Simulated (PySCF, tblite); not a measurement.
# C₃H₈O: changes of charge

What do calculations give for the changes of charge of C₃H₈O (`CCOC`)?

Computed with tblite 0.8.0 and PySCF 2.14.0 and routines of our own; the level stands in each step. Atoms count from 0.

### 1 The system as given

12 atoms, charge 0, multiplicity 1; geometry from: start built from the parent or by distance geometry.

### 2 Optimising the geometry with GFN2-xTB

What the job is given:

```
{"job": {"kind": "relax", "xc": "GFN2-xTB", "basis": "xTB"}, "charge": 0, "multiplicity": 1}
C      1.356200     0.561700     0.101400
C      0.502500    -0.691400     0.203900
O     -0.822900    -0.422700     0.575800
C     -1.622400     0.044800    -0.549500
H      2.393700     0.322100    -0.026600
H      1.225900     1.180800     0.998000
H      1.011900     1.184200    -0.750600
H      0.935800    -1.305200     1.039900
H      0.569300    -1.302400    -0.693100
H     -2.660500     0.153900    -0.182500
H     -1.268500     0.990600    -0.905200
H     -1.618500    -0.717800    -1.333800
```

On the command line:

```bash
$ OMP_NUM_THREADS=1 python redox_run.py task.json out
```

One launch serves the whole session: the jobs run in the order shown.

Standard output:

```text
step      E/eV     max force
  0    -395.93990    1.732
  1    -396.02386    0.324
  2    -396.02964    0.245
  3    -396.03693    0.261
  4    -396.04130    0.208
  5    -396.04380    0.096
  6    -396.04469    0.073
  7    -396.04525    0.084
  8    -396.04559    0.062
  9    -396.04581    0.039
 10    -396.04598    0.036
 11    -396.04614    0.053
 12    -396.04631    0.050
 13    -396.04647    0.035
 14    -396.04658    0.031
 15    -396.04667    0.031
 16    -396.04675    0.030
 17    -396.04682    0.022
 18    -396.04687    0.017
 19    -396.04691    0.020
 20    -396.04695    0.019
 21    -396.04700    0.022
 22    -396.04708    0.025
 23    -396.04717    0.031
 24    -396.04726    0.035
 25    -396.04734    0.030
 26    -396.04741    0.024
 27    -396.04748    0.021
 28    -396.04755    0.025
 29    -396.04764    0.029
 30    -396.04776    0.039
 31    -396.04791    0.040
 32    -396.04810    0.039
 33    -396.04828    0.035
 34    -396.04843    0.032
 35    -396.04855    0.028
 36    -396.04866    0.025
 37    -396.04876    0.025
 38    -396.04883    0.019
 39    -396.04888    0.023
 40    -396.04893    0.021
 41    -396.04897    0.018
 42    -396.04901    0.018
 43    -396.04905    0.023
 44    -396.04910    0.029
 45    -396.04917    0.027
 46    -396.04921    0.018
 47    -396.04924    0.015
 48    -396.04927    0.016
 49    -396.04931    0.019
 50    -396.04938    0.028
 51    -396.04947    0.029
 52    -396.04955    0.021
 53    -396.04960    0.031
 54    -396.04966    0.025
 55    -396.04971    0.015
 56    -396.04974    0.009
```

Step by step: (not every step is listed)

```csv
step,energy from step 0 (eV),largest force (eV/Å)
0,0.0000,1.7316
1,-0.0840,0.3242
2,-0.0897,0.2452
3,-0.0970,0.2606
4,-0.1014,0.2080
5,-0.1039,0.0958
6,-0.1048,0.0734
7,-0.1053,0.0842
8,-0.1057,0.0621
12,-0.1064,0.0504
16,-0.1068,0.0299
20,-0.1070,0.0194
24,-0.1074,0.0346
28,-0.1076,0.0248
32,-0.1082,0.0391
36,-0.1088,0.0245
40,-0.1090,0.0212
44,-0.1092,0.0294
48,-0.1094,0.0163
51,-0.1096,0.0290
52,-0.1096,0.0214
53,-0.1097,0.0312
54,-0.1098,0.0245
55,-0.1098,0.0147
56,-0.1098,0.0093
```

Close pairs (by a distance rule), those that changed most:

```csv
bond,before (Å),after (Å),change (Å)
O2–C3,1.457,1.405,-0.053
C1–H7,1.124,1.093,-0.031
C3–H10,1.071,1.096,+0.025
C0–H6,1.110,1.087,-0.022
C3–H9,1.106,1.088,-0.018
C0–H4,1.072,1.087,+0.014
C1–H8,1.087,1.102,+0.014
C0–H5,1.097,1.087,-0.010
```

The next job starts from the end point, and lists it.

### 3 Harmonic vibrations with GFN2-xTB

What the job is given:

```
{"job": {"kind": "ir", "xc": "GFN2-xTB", "basis": "xTB"}, "charge": 0, "multiplicity": 1}
C      1.338149     0.565809     0.063810
C      0.504214    -0.701832     0.244177
O     -0.851801    -0.465001     0.548848
C     -1.610536     0.046808    -0.516775
H      2.386564     0.297341    -0.033997
H      1.218013     1.213257     0.928847
H      1.037196     1.111315    -0.827505
H      0.881983    -1.272169     1.096951
H      0.581144    -1.327235    -0.659339
H     -2.648063     0.033008    -0.187973
H     -1.329535     1.075691    -0.767127
H     -1.504931    -0.578364    -1.412417
```

Standard output:

```text
mode    cm-1     km/mol
  1     103.3      2.97
  2     183.4      1.40
  3     245.4      2.46
  4     365.7      5.56
  5     467.2      5.94
  6     825.0      6.82
  7     887.4     13.25
  8    1021.2     21.45
  9    1075.0     15.57
 10    1102.6     12.89
 11    1131.4     22.81
 12    1140.4     72.83
 13    1199.9     11.95
 14    1284.2      5.24
 15    1342.5     17.82
 16    1397.9     10.56
 17    1406.8      0.93
 18    1464.1      0.25
 19    1472.8      4.76
 20    1485.4      2.23
 21    1496.3      4.98
 22    1499.9      0.94
 23    2852.8     73.18
 24    2899.3     62.16
 25    2926.3     44.10
 26    2966.5     31.11
 27    3025.2     21.05
 28    3038.1     41.52
 29    3046.0     17.73
 30    3046.6     34.52
ZPE 277.524  H(298)-E 294.631  G(298)-E 204.351 kJ/mol  S 302.80 J/(mol K)
```

The strongest bands and the atoms that carry them (share of the mass-weighted mode):

```csv
cm⁻¹,km/mol,atoms
1131,22.8,"H10 33 %, H11 17 %, C3 15 %, O2 13 %"
1140,72.8,"O2 33 %, C1 18 %, C3 14 %"
2853,73.2,H8 93 %
2899,62.2,"H11 76 %, H10 16 %"
2926,44.1,"H10 77 %, H11 18 %"
2966,31.1,H7 92 %
3038,41.5,H6 87 %
3047,34.5,"H4 64 %, H5 26 %"
```

### 4 Optimising the geometry at PBE0-D3(BJ)/def2-SVP

Settings changed since step 3:

```diff
@@ -1,2 +1,2 @@
-{"job": {"kind": "ir", "xc": "GFN2-xTB", "basis": "xTB"}, "charge": 0, "multiplicity": 1}
+{"job": {"xc": "PBE0", "basis": "def2-SVP", "d3": "d3bj", "grid": 1, "kind": "geom"}, "charge": 0, "multiplicity": 1}
 C      1.338149     0.565809     0.063810
```

Standard output:

```text
step   0  E = -193.97122929  max force = 0.013525
step   1  E = -193.97227856  max force = 0.002879
step   2  E = -193.97230148  max force = 0.000305
step   3  E = -193.97229045  max force = 0.000523
step   4  E = -193.97228237  max force = 0.000357
step   5  E = -193.97228721  max force = 0.000299
step   6  E = -193.97228406  max force = 0.000034
step   7  E = -193.97228569  max force = 0.000029
optimisation converged
```

Wall time 21 s (1 thread of Arm Neoverse V1, shared host).

The steps of the relaxation:

```csv
step,energy from step 0 (eV),largest force component (eV/Å)
0,0.0000,0.6955
1,-0.0286,0.1480
2,-0.0292,0.0157
3,-0.0289,0.0269
4,-0.0287,0.0184
5,-0.0288,0.0154
6,-0.0287,0.0017
7,-0.0287,0.0015
```

Close pairs (by a distance rule), those that changed most:

```csv
bond,before (Å),after (Å),change (Å)
C0–H4,1.087,1.101,+0.014
C0–H5,1.087,1.101,+0.013
C0–H6,1.087,1.101,+0.013
O2–C3,1.405,1.392,-0.012
C3–H11,1.097,1.109,+0.012
C3–H10,1.096,1.107,+0.012
C3–H9,1.088,1.099,+0.011
C0–C1,1.528,1.519,-0.009
```

The final coordinates are the input of the step that follows.

```csv
at the end point,value
point group (found at 0.08 Å tolerance),C1
"rotational constants (GHz, main isotopes)","16.224, 5.187, 4.527"
dipole moment (D),1.27
```

### 5 Harmonic vibrations (C₃H₈O): PBE0-D3(BJ)/def2-SVP

What the job is given:

```
{"job": {"xc": "PBE0", "basis": "def2-SVP", "d3": "d3bj", "grid": 2, "kind": "hessian"}, "charge": 0, "multiplicity": 1}
C      1.299651     0.617949     0.165967
C      0.510168    -0.676681     0.250065
O     -0.857811    -0.496301     0.492932
C     -1.587723    -0.028488    -0.596668
H      2.374980     0.404391     0.067778
H      1.148048     1.218011     1.076033
H      1.005257     1.230252    -0.700039
H      0.885676    -1.285155     1.088023
H      0.659872    -1.273979    -0.674262
H     -2.648882    -0.018821    -0.309539
H     -1.308101     0.999110    -0.899770
H     -1.473226    -0.684963    -1.483448
```

Standard output:

```text
coarse grid: 9304 points
cycle   1  E = -193.8833346182  dE =  2.226e-01  |g| = 5.157e-01  |ddm| = 3.168e+00
cycle   2  E = -193.8381484720  dE =  4.519e-02  |g| = 7.166e-01  |ddm| = 1.269e+00
cycle   3  E = -193.9376971520  dE = -9.955e-02  |g| = 6.307e-02  |ddm| = 7.980e-01
cycle   4  E = -193.9383644186  dE = -6.673e-04  |g| = 2.591e-02  |ddm| = 6.324e-02
cycle   5  E = -193.9385273020  dE = -1.629e-04  |g| = 3.876e-03  |ddm| = 2.457e-02
cycle   6  E = -193.9385305484  dE = -3.246e-06  |g| = 5.172e-04  |ddm| = 3.666e-03
final grid: 87808 points
cycle   7  E = -193.9723351333  dE = -1.956e-05  |g| = 9.592e-03  |ddm| = 2.258e-02
cycle   8  E = -193.9723205182  dE =  1.462e-05  |g| = 1.306e-02  |ddm| = 1.626e-02
cycle   9  E = -193.9723544503  dE = -3.393e-05  |g| = 1.028e-03  |ddm| = 9.621e-03
cycle  10  E = -193.9723546941  dE = -2.438e-07  |g| = 1.000e-04  |ddm| = 1.210e-03
cycle  11  E = -193.9723546961  dE = -2.031e-09  |g| = 2.306e-05  |ddm| = 1.039e-04
cycle  12  E = -193.9723546962  dE = -1.091e-10  |g| = 8.582e-06  |ddm| = 2.819e-05
cycle  13  E = -193.9723546963  dE = -1.739e-11  |g| = 1.134e-06  |ddm| = 8.019e-06
converged SCF energy = -193.9723546963

mode    cm-1
  1     100.1
  2     201.7
  3     250.5
  4     380.3
  5     466.6
  6     801.6
  7     879.2
  8    1039.0
  9    1101.2
 10    1147.3
 11    1179.3
 12    1226.0
 13    1255.9
 14    1335.5
 15    1371.9
 16    1413.1
 17    1453.3
 18    1455.3
 19    1466.2
 20    1471.1
 21    1481.4
 22    1497.5
 23    2984.3
 24    2992.0
 25    3054.1
 26    3061.2
 27    3109.3
 28    3152.1
 29    3156.5
 30    3161.9
ZPE 284.984  H(298)-E 301.925  G(298)-E 212.015 kJ/mol  S 301.56 J/(mol K)
```

Run time: 2.1 min. Hardware: 1 thread of Arm Neoverse V1, shared host; peak memory 1.4 GiB.

Zero-point energy 284.98 kJ/mol (xTB gave 277.52).

### 6 Single point (C₃H₈O): wB97X-D3(BJ)/ma-def2-TZVP

Geometry: PBE0-D3(BJ)/def2-SVP.

Settings changed since step 5:

```diff
@@ -1,2 +1,2 @@
-{"job": {"xc": "PBE0", "basis": "def2-SVP", "d3": "d3bj", "grid": 2, "kind": "hessian"}, "charge": 0, "multiplicity": 1}
+{"job": {"kind": "sp", "xc": "wB97X", "basis": "ma-def2-TZVP", "d3": "d3bj", "grid": 2}, "charge": 0, "multiplicity": 1}
 C      1.299651     0.617949     0.165967
```

Standard output:

```text
coarse grid: 9304 points
cycle   1  E = -194.4516598438  dE =  3.812e-01  |g| = 5.447e-01  |ddm| = 2.159e+00
cycle   2  E = -194.4518319374  dE = -1.721e-04  |g| = 5.871e-01  |ddm| = 6.213e-01
cycle   3  E = -194.5074928893  dE = -5.566e-02  |g| = 4.015e-02  |ddm| = 2.816e-01
cycle   4  E = -194.5078082183  dE = -3.153e-04  |g| = 1.450e-02  |ddm| = 4.168e-02
cycle   5  E = -194.5078576032  dE = -4.938e-05  |g| = 3.725e-03  |ddm| = 1.568e-02
cycle   6  E = -194.5078611439  dE = -3.541e-06  |g| = 4.356e-04  |ddm| = 4.481e-03
final grid: 87808 points
cycle   7  E = -194.5007079839  dE = -4.205e-05  |g| = 5.578e-03  |ddm| = 3.476e-02
cycle   8  E = -194.5007077081  dE =  2.758e-07  |g| = 5.822e-03  |ddm| = 5.783e-03
cycle   9  E = -194.5007130218  dE = -5.314e-06  |g| = 3.777e-04  |ddm| = 2.553e-03
cycle  10  E = -194.5007130467  dE = -2.492e-08  |g| = 1.705e-04  |ddm| = 4.575e-04
cycle  11  E = -194.5007130536  dE = -6.887e-09  |g| = 1.761e-05  |ddm| = 1.536e-04
converged SCF energy = -194.5007130536
```

Run time: 11 s. Hardware: 1 thread of Arm Neoverse V1, shared host.

The fields below are evaluated on a grid from the run's orbitals.

Frontier orbitals at wB97X/ma-def2-TZVP, with the share of their density that lies nearest to each atom:

```csv
orbital,energy (eV),lies on
HOMO,-9.91,O2 60 %; H10 9 %; H11 7 %
LUMO,1.25,"4 H atoms about 15 % each; H9 12 %; H5, H7, H8 about 8 % each"
```

ELF in a plane through or near 4 of the atoms.

Ten even steps from '0' (0.00) to '9' (1.00):
```
0000000000000000000000000000
0000000000000000000000000000
0000000000000000000000000000
0000000001210000000000000000
0000000016763100000000000000
0000000038985200000000000000
0000000016897411310000000000
0000000002562344521110000000
0000035422535266543443210000
0000489976796444632677640000
0000589992266311428588750000
0000368871545101786556530000
0000024445687303999621100000
0000000014688403999810000000
0000000002476201999710000000
0000000000132000477300000000
0000000000000000000000000000
0000000000000000000000000000
0000000000000000000000000000
0000000000000000000000000000
```
The map spans 10.3 Å across and 8.4 Å up, centred on the molecule. Atoms in the plane (x, y in Å): C0 (-1.4, -0.5), C1 (-0.5, 0.8), C3 (1.6, -0.2), H10 (1.4, -1.2).

log10 of the density (e/Å³) in the same plane.

Values, 10 rows by 14 columns:
```
-4.0 -4.0 -4.0 -4.0 -4.0 -4.0 -4.0 -4.0 -4.0 -4.0 -4.0 -4.0 -4.0 -4.0
-4.0 -4.0 -4.0 -4.0 -3.4 -2.9 -2.9 -3.3 -3.8 -4.0 -4.0 -4.0 -4.0 -4.0
-4.0 -4.0 -4.0 -3.3 -2.3 -1.5 -1.4 -2.0 -2.4 -2.8 -3.5 -4.0 -4.0 -4.0
-4.0 -4.0 -3.5 -2.7 -1.6 -0.5 -0.1 -0.7 -0.9 -1.5 -2.2 -2.8 -3.5 -4.0
-4.0 -3.8 -2.5 -1.5 -1.0 -0.3  1.5  0.1  0.0 -0.3 -0.8 -1.6 -2.7 -3.9
-4.0 -3.5 -2.0 -0.7  0.1  1.0 -0.2 -0.7 -0.1  1.5 -0.2 -1.2 -2.4 -3.7
-4.0 -3.7 -2.3 -1.3 -0.5  0.0 -0.5 -1.3 -0.2  0.1 -1.0 -1.9 -2.9 -4.0
-4.0 -4.0 -3.2 -2.4 -1.7 -1.1 -1.3 -1.8 -1.2 -1.1 -2.0 -3.0 -3.8 -4.0
-4.0 -4.0 -4.0 -3.6 -3.0 -2.6 -2.7 -2.9 -2.7 -2.6 -3.2 -4.0 -4.0 -4.0
-4.0 -4.0 -4.0 -4.0 -4.0 -4.0 -4.0 -4.0 -4.0 -4.0 -4.0 -4.0 -4.0 -4.0
```
The map spans 10.3 Å across and 8.4 Å up, centred on the molecule. Atoms in the plane (x, y in Å): C0 (-1.4, -0.5), C1 (-0.5, 0.8), C3 (1.6, -0.2), H10 (1.4, -1.2).

On the surface of density 0.002 e/bohr³ the electrostatic potential runs from -1.48 V near O2 to 0.72 V near H4.

### 7 Single point (C3H8O+ (doublet)): wB97X-D3(BJ)/ma-def2-TZVP

Geometry: PBE0-D3(BJ)/def2-SVP, that of another charge or spin state.

Settings changed since step 6:

```diff
@@ -1,2 +1,2 @@
-{"job": {"kind": "sp", "xc": "wB97X", "basis": "ma-def2-TZVP", "d3": "d3bj", "grid": 2}, "charge": 0, "multiplicity": 1}
+{"job": {"kind": "sp", "xc": "wB97X", "basis": "ma-def2-TZVP", "d3": "d3bj", "grid": 2}, "charge": 1, "multiplicity": 2}
 C      1.299651     0.617949     0.165967
```

Standard output:

```text
final grid: 87808 points
cycle   1  E = -194.0598709749  dE =  9.673e-05  |g| = 4.765e-01  |ddm| = 4.713e-01
cycle   2  E = -194.0322203743  dE =  2.765e-02  |g| = 5.501e-01  |ddm| = 4.261e-01
cycle   3  E = -194.1372256480  dE = -1.050e-01  |g| = 2.961e-02  |ddm| = 2.455e-01
cycle   4  E = -194.1378148929  dE = -5.892e-04  |g| = 1.547e-02  |ddm| = 2.697e-02
cycle   5  E = -194.1380399589  dE = -2.251e-04  |g| = 6.238e-03  |ddm| = 1.518e-02
cycle   6  E = -194.1381148180  dE = -7.486e-05  |g| = 2.634e-03  |ddm| = 1.102e-02
cycle   7  E = -194.1381265999  dE = -1.178e-05  |g| = 6.716e-04  |ddm| = 4.579e-03
cycle   8  E = -194.1381278612  dE = -1.261e-06  |g| = 3.060e-04  |ddm| = 1.569e-03
cycle   9  E = -194.1381281130  dE = -2.518e-07  |g| = 1.385e-04  |ddm| = 6.321e-04
cycle  10  E = -194.1381282187  dE = -1.058e-07  |g| = 7.349e-05  |ddm| = 4.888e-04
cycle  11  E = -194.1381282504  dE = -3.165e-08  |g| = 4.695e-05  |ddm| = 2.586e-04
cycle  12  E = -194.1381282645  dE = -1.414e-08  |g| = 3.322e-05  |ddm| = 1.863e-04
cycle  13  E = -194.1381282730  dE = -8.485e-09  |g| = 1.842e-05  |ddm| = 1.645e-04
converged SCF energy = -194.1381282730
```

It took 19 s on 1 thread of Arm Neoverse V1, shared host; peak memory 0.74 GiB.

### 8 Optimising the geometry with GFN2-xTB

This step treats C3H8O+ (doublet), labelled `CC[O+]C` (the label fixes atoms and charge, not where charge and spin sit).

What the job is given:

```
{"job": {"kind": "relax", "xc": "GFN2-xTB", "basis": "xTB"}, "charge": 1, "multiplicity": 2}
C      1.315900     0.611800     0.160700
C      0.499400    -0.668000     0.227000
O     -0.840400    -0.503900     0.496100
C     -1.590200    -0.013900    -0.617300
H      2.371800     0.400600     0.079100
H      1.137000     1.216300     1.067300
H      1.005700     1.236100    -0.711000
H      0.897100    -1.276100     1.093000
H      0.668900    -1.280800    -0.675500
H     -2.658200    -0.021500    -0.304200
H     -1.315000     0.995100    -0.906600
H     -1.481700    -0.691700    -1.483600
```

Standard output:

```text
step      E/eV     max force
  0    -381.72277    2.314
  1    -381.88413    0.848
  2    -381.90828    0.451
  3    -381.92313    0.414
  4    -381.94150    0.380
  5    -381.94837    0.269
  6    -381.95515    0.223
  7    -381.95896    0.177
  8    -381.96454    0.233
  9    -381.96920    0.198
 10    -381.97364    0.201
 11    -381.97741    0.205
 12    -381.98173    0.220
 13    -381.98685    0.229
 14    -381.99178    0.220
 15    -381.99594    0.215
 16    -382.00010    0.210
 17    -382.00437    0.195
 18    -382.00949    0.186
 19    -382.01568    0.202
 20    -382.02313    0.211
 21    -382.03214    0.225
 22    -382.04235    0.263
 23    -382.05293    0.348
 24    -382.05686    0.381
 25    -382.07444    0.360
 26    -382.08441    0.281
 27    -382.09692    0.282
 28    -382.10237    0.266
 29    -382.10917    0.206
 30    -382.11305    0.237
 31    -382.11711    0.175
 32    -382.12021    0.155
 33    -382.12272    0.108
 34    -382.12373    0.088
 35    -382.12467    0.094
 36    -382.12547    0.099
 37    -382.12626    0.073
 38    -382.12684    0.070
 39    -382.12740    0.092
 40    -382.12799    0.091
 41    -382.12866    0.058
 42    -382.12924    0.069
 43    -382.12972    0.061
 44    -382.13015    0.066
 45    -382.13073    0.064
 46    -382.13120    0.046
 47    -382.13149    0.031
 48    -382.13163    0.036
 49    -382.13176    0.033
 50    -382.13191    0.033
 51    -382.13213    0.035
 52    -382.13236    0.040
 53    -382.13257    0.035
 54    -382.13276    0.032
 55    -382.13294    0.037
 56    -382.13318    0.039
 57    -382.13349    0.040
 58    -382.13383    0.045
 59    -382.13416    0.054
 60    -382.13452    0.060
 61    -382.13499    0.060
 62    -382.13559    0.066
 63    -382.13618    0.058
 64    -382.13662    0.046
 65    -382.13691    0.040
 66    -382.13711    0.043
 67    -382.13732    0.040
 68    -382.13767    0.035
 69    -382.13797    0.045
 70    -382.13834    0.050
 71    -382.13866    0.040
 72    -382.13892    0.037
 73    -382.13910    0.030
 74    -382.13925    0.029
 75    -382.13938    0.030
 76    -382.13947    0.021
 77    -382.13950    0.014
 78    -382.13952    0.011
 79    -382.13954    0.011
 80    -382.13956    0.012
 81    -382.13959    0.016
 82    -382.13962    0.020
 83    -382.13966    0.013
 84    -382.13968    0.009
```

The steps of the relaxation: (not every step is listed)

```csv
step,energy from step 0 (eV),largest force (eV/Å)
0,0.0000,2.3137
1,-0.1614,0.8480
2,-0.1855,0.4506
3,-0.2004,0.4137
4,-0.2187,0.3797
5,-0.2256,0.2688
6,-0.2324,0.2227
7,-0.2362,0.1772
8,-0.2418,0.2330
15,-0.2732,0.2147
22,-0.3196,0.2626
29,-0.3864,0.2062
36,-0.4027,0.0987
43,-0.4069,0.0609
50,-0.4091,0.0331
57,-0.4107,0.0399
64,-0.4138,0.0463
71,-0.4159,0.0399
78,-0.4167,0.0107
79,-0.4168,0.0108
80,-0.4168,0.0122
81,-0.4168,0.0162
82,-0.4168,0.0196
83,-0.4169,0.0127
84,-0.4169,0.0094
```

Close pairs (by a distance rule), those that changed most:

```csv
bond,before (Å),after (Å),change (Å)
O2–C3,1.429,1.379,-0.050
C0–H6,1.116,1.094,-0.022
C3–H10,1.085,1.104,+0.018
C0–H5,1.104,1.090,-0.014
C1–H7,1.130,1.117,-0.013
C0–C1,1.520,1.507,-0.013
C3–H11,1.105,1.093,-0.012
C3–H9,1.113,1.102,-0.010
```

The final coordinates are the input of the step that follows.

### 9 Vibrational analysis with GFN2-xTB

What the job is given:

```
{"job": {"kind": "ir", "xc": "GFN2-xTB", "basis": "xTB"}, "charge": 1, "multiplicity": 2}
C      1.636954     0.577770     0.364653
C      0.500859    -0.326006    -0.039434
O     -0.714553     0.307279     0.027646
C     -1.829261    -0.187794    -0.616500
H      2.544698     0.007063     0.537260
H      1.389284     1.154202     1.256396
H      1.829802     1.309078    -0.426118
H      0.490339    -1.186141     0.673448
H      0.666254    -0.817845    -1.017640
H     -2.630113    -0.331075     0.127519
H     -2.224167     0.601988    -1.278525
H     -1.649791    -1.104567    -1.183686
```

Standard output:

```text
mode    cm-1     km/mol
  1      50.4      4.52
  2     127.5      3.52
  3     158.5     25.49
  4     294.2     18.78
  5     469.7      3.37
  6     673.9     34.96
  7     893.9      1.12
  8     985.0      4.44
  9    1007.0     26.45
 10    1052.1     74.10
 11    1063.6    182.05
 12    1072.8      9.71
 13    1133.6     34.11
 14    1158.0     30.85
 15    1263.4     27.70
 16    1294.8     94.31
 17    1307.3     33.30
 18    1342.2    294.40
 19    1353.2     60.43
 20    1367.3     83.77
 21    1401.4     49.66
 22    1407.8     20.96
 23    2658.7     58.06
 24    2801.6     26.89
 25    2828.8     45.85
 26    2881.2    195.41
 27    2955.7     69.17
 28    2986.2      4.14
 29    3018.5     63.40
 30    3069.9      9.46
ZPE 263.646  H(298)-E 282.173  G(298)-E 187.282 kJ/mol  S 318.27 J/(mol K)
```

The strongest bands and the atoms that carry them (share of the mass-weighted mode):

```csv
cm⁻¹,km/mol,atoms
1052,74.1,"H8 15 %, H10 13 %, H4 13 %, C3 13 %"
1064,182.1,"H7 28 %, O2 20 %, C3 16 %"
1295,94.3,"H8 47 %, H7 29 %"
1342,294.4,"H9 38 %, H10 36 %"
1367,83.8,"H6 30 %, H4 28 %, H5 19 %"
2881,195.4,"H9 60 %, H10 34 %"
2956,69.2,H6 90 %
3018,63.4,H5 91 %
```

### 10 Relaxing the molecule at PBE0-D3(BJ)/def2-SVP

This step treats C3H8O+ (doublet), labelled `CC[O+]C` (the label fixes atoms and charge, not where charge and spin sit).

Settings changed since step 9:

```diff
@@ -1,2 +1,2 @@
-{"job": {"kind": "ir", "xc": "GFN2-xTB", "basis": "xTB"}, "charge": 1, "multiplicity": 2}
+{"job": {"xc": "PBE0", "basis": "def2-SVP", "d3": "d3bj", "grid": 1, "kind": "geom"}, "charge": 1, "multiplicity": 2}
 C      1.636954     0.577770     0.364653
```

Standard output:

```text
step   0  E = -193.62603661  max force = 0.023998
step   1  E = -193.62859275  max force = 0.007177
step   2  E = -193.62876283  max force = 0.001027
step   3  E = -193.62879410  max force = 0.000385
step   4  E = -193.62880606  max force = 0.000417
optimisation converged
```

It took 23 s on 1 thread of Arm Neoverse V1, shared host.

The steps of the relaxation:

```csv
step,energy from step 0 (eV),largest force component (eV/Å)
0,0.0000,1.2340
1,-0.0696,0.3691
2,-0.0742,0.0528
3,-0.0750,0.0198
4,-0.0754,0.0214
```

Distances of close pairs at the start and the end, largest changes first:

```csv
bond,before (Å),after (Å),change (Å)
C1–O2,1.372,1.394,+0.022
C0–H4,1.086,1.098,+0.012
O2–C3,1.379,1.391,+0.012
C1–H7,1.117,1.128,+0.010
C3–H10,1.104,1.114,+0.010
C0–H5,1.090,1.099,+0.008
C0–H6,1.094,1.100,+0.006
C3–H11,1.093,1.098,+0.005
```

The next job starts from the end point, and lists it.

```csv
at the end point,value
point group (found at 0.08 Å tolerance),C1
"rotational constants (GHz, main isotopes)","27.771, 4.057, 3.878"
⟨S²⟩,0.754
```

[end of part 1 of 2]
